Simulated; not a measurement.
B₂H₄N, SMILES `B[N]B` radical. The species carries charge 0 and has multiplicity 2.

Cartesian coordinates in Å:
```
B -0.425 0.962 -0.870
N 0.006 0.004 0.002
B 0.427 -0.960 0.870
H 0.011 2.081 -0.797
H -1.241 0.684 -1.709
H -0.025 -2.073 0.794
H 1.248 -0.697 1.709
```

What are the harmonic wavenumbers in cm⁻¹ at PBE0-D4/def2-TZVP (finite differences of forces, unscaled)? (Estimate.)

Computed: 127, 167, 226, 735, 871, 940, 966, 970, 1137, 1185, 1547, 2516, 2526, 2585, 2589.

Is this a minimum?

Yes, all 15 modes are real.

Give the ideal-gas thermochemistry at 298.15 K and 1 bar (rigid rotor, harmonic oscillator; point group D2h, symmetry number 4).

Zero-point energy 114.2 kJ/mol; H(298) − E = 129.7 kJ/mol; entropy 271.9 J/(mol·K), of which translation 154.8, rotation 76.9, vibration 34.5, electronic 5.8; G(298) − E = 48.7 kJ/mol.

And at 400, 500, 600, 800 and 1000 K?


```tsv
T (K)	H − E (kJ/mol)	S (J/mol/K)	G − E (kJ/mol)
400	137.5	294.1	19.8
500	146.2	313.6	-10.6
600	155.9	331.2	-42.8
800	177.6	362.3	-112.3
1000	201.7	389.1	-187.5
```

Rotational constants (cm⁻¹)?

3.844, 0.302, 0.28.

Wall times of runs on this molecule (7 atoms): PBE0-D4/def2-TZVP relaxation, 8 s; PBE0-D4/def2-TZVP vibrational analysis, 41 s. They ran on 2 threads (processor not recorded). The program was a development build.
